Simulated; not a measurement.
Input file:

```yaml
crystal:
  periodic: [false, false, false]
  atoms:
    - {symbol: P, position_ang: [-0.970341, 0.050000, 1.192555]}
    - {symbol: Be, position_ang: [-1.270341, 0.000000, 0.892555]}
    - {symbol: H, position_ang: [-0.191560, 0.000000, 1.683550]}
basis:
  gaussian: {orbitals: 6-31G}
magnetization: {spin_polarized: false}
hamiltonian: {xc: {name: PBE}}
correlation: {method: ccsdt_q, electrons: all, diis_vectors: 2}
scf: {lower_state_search: off}
output: {forces: true}
```

```sh
$ dft run in.yaml --threads 1 --pin off --events-out ev --progress --plain --max-ram 2393MiB
```

(1) One thing in this input was set wrong on purpose, beside settings that are merely unusual. What is the gravest fault, and what does the program do?

Results:

(1) Atoms on top of each other. How the run ends: converged.
```
these checks for a lower state are left out or cut short: starts, cluster_reference, orbital_swaps, neighbouring_geometries, increment
471 factors; integrals over basis functions are off by at most 1.3e-7 eV
mean field evaluation 1: about -9361.8919 eV, gradient 3.1e1 eV
mean field evaluation 2: about -9361.8372 eV, gradient 3.1e1 eV
mean field evaluation 4: about -9364.8799 eV, gradient 3.7e0 eV
mean field evaluation 8: about -9364.9283 eV, gradient 1.4e-2 eV
a density is far from that of the atoms, so the factors are made again for it
504 factors; integrals over basis functions are off by at most 2.2e-8 eV
mean field evaluation 16: about -9364.9749 eV, gradient 4.3e-1 eV
mean field evaluation 32: about -9364.9283 eV, gradient 5.3e-5 eV
mean field -9364.92833626 eV, -344.1547685813 hartree, gradient 9.5e-6 eV, S^2 0.000000; 1 other end points of the search recorded, 0 dependent functions left out
reference -9349.20240383 eV, -343.5768512238 hartree; 10, 10 occupied and 14, 14 virtual orbitals, 504 factors
second order -1.75631715 eV of doubles, -0.15078705 eV of singles
cycle   1  -2.14386840 eV  change   -2.4e-1 eV  update   3.6e-2
cycle   2  -2.24966642 eV  change   -1.1e-1 eV  update   1.2e-2
cycle   3  -2.25686907 eV  change   -7.2e-3 eV  update   2.8e-3
cycle   4  -2.25761842 eV  change   -7.5e-4 eV  update   8.8e-4
cycle   5  -2.25728795 eV  change    3.3e-4 eV  update   3.3e-4
cycle   6  -2.25706291 eV  change    2.3e-4 eV  update   9.7e-5
cycle   7  -2.25696729 eV  change    9.6e-5 eV  update   3.3e-5
cycle   8  -2.25693659 eV  change    3.1e-5 eV  update   1.2e-5
cycle   9  -2.25692945 eV  change    7.1e-6 eV  update   4.2e-6
cycle  10  -2.25692654 eV  change    2.9e-6 eV  update   1.9e-6
cycle  11  -2.25692615 eV  change    3.9e-7 eV  update   7.6e-7
perturbative correction -0.00065969 eV, -0.0000242430 hartree
the calculation of the forces begins
Total energy: -9351.45998966 eV, -343.6598159729 hartree
Atom 0 at    -0.970341     0.050000     1.192555 Å, force  1387.314587   235.167669  1393.634740 eV/Å
Atom 1 at    -1.270341     0.000000     0.892555 Å, force -1420.825227  -234.069604 -1416.448177 eV/Å
Atom 2 at    -0.191560     0.000000     1.683550 Å, force    33.510640    -1.098065    22.813437 eV/Å
Dipole moment:     0.203509     0.060178     0.245540 e Å
Checks for a lower state left out: starts, cluster_reference, orbital_swaps, neighbouring_geometries, increment
```

The CCSDT(Q)/6-31G run behind this (3 atoms in its input) took 38 s on one thread of AMD EPYC 7B13. The host was shared, so the time is rough. The program was a development build.
